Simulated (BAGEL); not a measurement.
# RASCI/6-31G(d) (DKH2, density fitting with tzvpp-jkfit, Cartesian functions, max holes 1, max particles 1, ras first 17, ras sizes (3, 4, 3)) run of SiH2SF (SMILES F[SiH]S), part 2 of 2

BAGEL 1.2.2. The steps go on from the part before.

## Step 3: The distorted shape at the same level

rasci.json

```json
{ "bagel": [

{
  "title": "molecule",
  "basis": "6-31gs.json",
  "df_basis": "tzvpp-jkfit",
  "angstrom": "false",
  "cartesian": "true",
  "dkh": "true",
  "finite_nucleus": "true",
  "geometry": [
    { "atom": "F", "xyz": [    -2.43213232,    -1.00581240,     2.18016758 ] },
    { "atom": "Si", "xyz": [    -1.23216379,    -0.24857457,    -0.56603156 ] },
    { "atom": "S", "xyz": [     2.66478218,     0.82224251,    -0.39908370 ] },
    { "atom": "H", "xyz": [    -1.12979355,    -2.61135962,    -2.07448843 ] },
    { "atom": "H", "xyz": [     2.21365353,     3.04425997,     0.70785928 ] }
  ]
},

{ "title": "hf", "charge": 1 },

{ "title": "ras", "nstate": 3, "active": [[17, 18, 19], [20, 21, 22, 23], [24, 25, 26]], "max_holes": 1, "max_particles": 1, "nspin": 1, "thresh": 1.0e-7 }

]}
```

The basis set 6-31G* is read from a file made from the Basis Set Exchange's data (not shown).

The run is started by

```sh
$ BAGEL_NUM_THREADS=1 BAGEL rasci.json > rasci.out
```

Log:

```text
* using 1 threads per process

  ===============================================================
  ===============================================================

  Cartesian basis functions are used
  *** Geometry ***

  { "atom" : "F", "xyz" : [     -2.432132,     -1.005812,      2.180168 ] },
  { "atom" : "Si", "xyz" : [     -1.232164,     -0.248575,     -0.566032 ] },
  { "atom" : "S", "xyz" : [      2.664782,      0.822243,     -0.399084 ] },
  { "atom" : "H", "xyz" : [     -1.129794,     -2.611360,     -2.074488 ] },
  { "atom" : "H", "xyz" : [      2.213654,      3.044260,      0.707859 ] },

  Number of auxiliary basis functions:      443

  Since a DF basis is specified, we compute 2- and 3-index integrals:
    o Being stored without compression. Storage requirement is 0.012 GB

  Number of basis functions:       57
  Number of electrons      :       41

    * METHOD: MOLECULE                             0.15

  *** RHF ***

  === Nuclear Repulsion ===
   140.7547669169

      * DIIS with orbital gradients will be used.

  === RHF iteration (6-31gs.json) ===
      0       -765.79945137          0.15047705           0.03
      1       -769.00748594          0.14117199           0.03
      2       -783.46103093          0.06802584           0.03
      3       -784.60149420          0.02745951           0.03
      4       -784.80065264          0.01113324           0.03
      5       -784.83275968          0.00302204           0.03
      6       -784.83705181          0.00075049           0.03
      7       -784.83748170          0.00029530           0.03
      8       -784.83758414          0.00013991           0.03
      9       -784.83761890          0.00004851           0.03
     10       -784.83762287          0.00001893           0.03
     11       -784.83762342          0.00001044           0.03
     12       -784.83762362          0.00000514           0.03
     13       -784.83762367          0.00000216           0.03
     14       -784.83762367          0.00000091           0.03
     15       -784.83762367          0.00000042           0.03
     16       -784.83762367          0.00000020           0.03
     17       -784.83762368          0.00000010           0.03
     18       -784.83762367          0.00000005           0.03
     19       -784.83762367          0.00000003           0.03
     20       -784.83762367          0.00000001           0.03
     21       -784.83762367          0.00000001           0.03
    * SCF iteration converged.

    * Permanent dipole moment:
           (    0.754003,    -0.785110,     1.089842) a.u.

    * METHOD: HF                                   0.75

  ---------------------------
        RASCI calculation
  ---------------------------

 o Restricted Active Spaces:
   - RAS1 -> 3
   - RAS2 -> 4
   - RAS3 -> 3

 o Constructing all possible strings with up to 1 holes and 1 particles
   - alpha strings: 84
   - beta strings: 61

 o Constructing alpha and beta displacement lists
   - alpha lists: 1680
   - beta lists: 1078
 o Constructing pairs of allowed string spaces
   - size of restricted space: 930

     guess   0:   closed 1111......           open ....1.....
     guess   1:   closed 1111......           open .....1....
     guess   2:   closed 111.1.....           open ...1......

  === RAS-CI iteration ===

                 * taskaa                                      0.00
                 * taskbb                                      0.00
                 * taskab                                      0.00
                 * taskaa                                      0.00
                 * taskbb                                      0.00
                 * taskab                                      0.00
                 * taskaa                                      0.00
                 * taskbb                                      0.00
                 * taskab                                      0.00
      0  0      -785.13554440     3.51e-03      0.01
      0  1      -784.92518040     3.48e-03      0.00
      0  2      -784.91404525     6.88e-03      0.00
                 * taskaa                                      0.00
                 * taskbb                                      0.00
                 * taskab                                      0.00
                 * taskaa                                      0.00
                 * taskbb                                      0.00
                 * taskab                                      0.00
                 * taskaa                                      0.00
                 * taskbb                                      0.00
                 * taskab                                      0.00

      1  0      -785.15237341     1.05e-03      0.01
      1  1      -784.97661766     2.93e-03      0.00
      1  2      -784.94012613     1.11e-03      0.00
                 * taskaa                                      0.00
                 * taskbb                                      0.00
                 * taskab                                      0.00
                 * taskaa                                      0.00
                 * taskbb                                      0.00
                 * taskab                                      0.00
                 * taskaa                                      0.00
                 * taskbb                                      0.00
                 * taskab                                      0.00

      2  0      -785.15364255     3.45e-04      0.01
      2  1      -784.98723425     1.04e-03      0.00
      2  2      -784.94248192     5.68e-04      0.00
                 * taskaa                                      0.00
                 * taskbb                                      0.00
                 * taskab                                      0.00
                 * taskaa                                      0.00
                 * taskbb                                      0.00
                 * taskab                                      0.00
                 * taskaa                                      0.00
                 * taskbb                                      0.00
                 * taskab                                      0.00

      3  0      -785.15377855     1.13e-04      0.01
      3  1      -784.98853665     3.25e-04      0.00
      3  2      -784.94316587     3.55e-04      0.00
                 * taskaa                                      0.00
                 * taskbb                                      0.00
                 * taskab                                      0.00
                 * taskaa                                      0.00
                 * taskbb                                      0.00
                 * taskab                                      0.00
                 * taskaa                                      0.00
                 * taskbb                                      0.00
                 * taskab                                      0.00

      4  0      -785.15378988     2.89e-05      0.01
      4  1      -784.98868005     1.22e-04      0.00
      4  2      -784.94338027     1.59e-04      0.00
                 * taskaa                                      0.00
                 * taskbb                                      0.00
                 * taskab                                      0.00
                 * taskaa                                      0.00
                 * taskbb                                      0.00
                 * taskab                                      0.00
                 * taskaa                                      0.00
                 * taskbb                                      0.00
                 * taskab                                      0.00

      5  0      -785.15379054     7.40e-06      0.01
      5  1      -784.98870473     5.71e-05      0.00
      5  2      -784.94342618     8.28e-05      0.00
                 * taskaa                                      0.00
                 * taskbb                                      0.00
                 * taskab                                      0.00
                 * taskaa                                      0.00
                 * taskbb                                      0.00
                 * taskab                                      0.00
                 * taskaa                                      0.00
                 * taskbb                                      0.00
                 * taskab                                      0.00

      6  0      -785.15379058     1.68e-06      0.01
      6  1      -784.98870963     2.72e-05      0.00
      6  2      -784.94344585     6.86e-05      0.00
                 * taskaa                                      0.00
                 * taskbb                                      0.00
                 * taskab                                      0.00
                 * taskaa                                      0.00
                 * taskbb                                      0.00
                 * taskab                                      0.00
                 * taskaa                                      0.00
                 * taskbb                                      0.00
                 * taskab                                      0.00

      7  0      -785.15379058     4.39e-07      0.01
      7  1      -784.98871059     9.84e-06      0.00
      7  2      -784.94346259     6.35e-05      0.00
                 * taskaa                                      0.00
                 * taskbb                                      0.00
                 * taskab                                      0.00
                 * taskaa                                      0.00
                 * taskbb                                      0.00
                 * taskab                                      0.00
                 * taskaa                                      0.00
                 * taskbb                                      0.00
                 * taskab                                      0.00

      8  0      -785.15379058     1.01e-07      0.01
      8  1      -784.98871069     2.78e-06      0.00
      8  2      -784.94347023     3.29e-05      0.00
                 * taskaa                                      0.00
                 * taskbb                                      0.00
                 * taskab                                      0.00
                 * taskaa                                      0.00
                 * taskbb                                      0.00
                 * taskab                                      0.00
                 * taskaa                                      0.00
                 * taskbb                                      0.00
                 * taskab                                      0.00

      9  0 *    -785.15379058     2.63e-08      0.01
      9  1      -784.98871070     9.03e-07      0.00
      9  2      -784.94347215     1.69e-05      0.00
                 * taskaa                                      0.00
                 * taskbb                                      0.00
                 * taskab                                      0.00
                 * taskaa                                      0.00
                 * taskbb                                      0.00
                 * taskab                                      0.00

     10  0 *    -785.15379058     2.47e-08      0.01
     10  1      -784.98871070     2.91e-07      0.00
     10  2      -784.94347273     1.01e-05      0.00
                 * taskaa                                      0.00
                 * taskbb                                      0.00
                 * taskab                                      0.00
                 * taskaa                                      0.00
                 * taskbb                                      0.00
                 * taskab                                      0.00

     11  0 *    -785.15379058     2.47e-08      0.01
     11  1 *    -784.98871070     9.80e-08      0.00
     11  2      -784.94347294     6.11e-06      0.00
                 * taskaa                                      0.00
                 * taskbb                                      0.00
                 * taskab                                      0.00

     12  0 *    -785.15379058     2.47e-08      0.00
     12  1 *    -784.98871070     9.22e-08      0.00
     12  2      -784.94347304     4.82e-06      0.00
                 * taskaa                                      0.00
                 * taskbb                                      0.00
                 * taskab                                      0.00

     13  0 *    -785.15379058     2.43e-08      0.00
     13  1 *    -784.98871070     9.10e-08      0.00
     13  2      -784.94347311     4.19e-06      0.00
                 * taskaa                                      0.00
                 * taskbb                                      0.00
                 * taskab                                      0.00

     14  0 *    -785.15379058     2.43e-08      0.00
     14  1 *    -784.98871070     9.11e-08      0.00
     14  2      -784.94347315     2.06e-06      0.00
                 * taskaa                                      0.00
                 * taskbb                                      0.00
                 * taskab                                      0.00

     15  0 *    -785.15379058     2.43e-08      0.00
     15  1 *    -784.98871070     9.09e-08      0.00
     15  2      -784.94347315     7.48e-07      0.00
                 * taskaa                                      0.00
                 * taskbb                                      0.00
                 * taskab                                      0.00

     16  0 *    -785.15379058     2.43e-08      0.00
     16  1 *    -784.98871070     9.05e-08      0.00
     16  2      -784.94347315     2.58e-07      0.00
                 * taskaa                                      0.00
                 * taskbb                                      0.00
                 * taskab                                      0.00

     17  0 *    -785.15379058     2.43e-08      0.00
     17  1 *    -784.98871070     9.05e-08      0.00
     17  2 *    -784.94347315     8.79e-08      0.00

     * ci vector   0, <S^2> = 0.7500, E =     -785.15379058
       222-2a..-...    -0.9792560985
       222-a2..-...     0.0825040921
       22a-22..-...     0.0645904521
       2a2-22..-...     0.0608924462
       a22-22..-...    -0.0606721919

     * ci vector   1, <S^2> = 0.7500, E =     -784.98871070
       222-a2..-...    -0.9109128290
       222-ab..-a..    -0.1769823768
       222-aa..-b..    -0.1564747812
       22a-a2.b-...    -0.1049174815
       22b-a2.a-...     0.1018407515
       222-2...-a..    -0.0993898022
       222-ab.a-...     0.0879397679
       222-a.2.-...     0.0748327161
       222-aa.b-...     0.0719786562
       222-2a..-...    -0.0708340150
       222-.2a.-...    -0.0652048455
       222-2.a.-...     0.0518197361
       22b-a2a.-...     0.0505347541
       22b-a2..-a..    -0.0504549001

     * ci vector   2, <S^2> = 0.7500, E =     -784.94347315
       222-2.a.-...    -0.9719801963
       222-baa.-...    -0.0687967216
       222-aab.-...     0.0633186496
       22a-2ba.-...     0.0538565211
       222-.2a.-...     0.0532165782

    * METHOD: RAS                                  0.21

  ===============================================================
```

It took 1.2 s on 1 thread of Arm Neoverse V1, shared host.

The roots found:

| excited state | energy (eV) |
| --- | --- |
| 1 | 4.492 |
| 2 | 5.723 |

## Step 4: Outcome

This closing draws on all 2 parts.

At RASCI/6-31G* (DKH2, density fitting with tzvpp-jkfit, Cartesian functions, max holes 1, max particles 1, ras first 17, ras sizes (3, 4, 3)):

| quantity | value |
| --- | --- |
| first shape: energy of the lowest of 3 roots | -785.15384 Eh |
| first shape: lowest excitation energy | 4.78 eV |
| distorted shape: energy of the lowest of 3 roots | -785.15379 Eh |
| distorted shape: lowest excitation energy | 4.49 eV |
| energy change with the atoms displaced | 0.001 eV |

**Reading.** With the atoms displaced the energy rises by 0.00 eV (0.0 kcal/mol). The first shape isn't relaxed at this level, so the change isn't measured from a minimum.
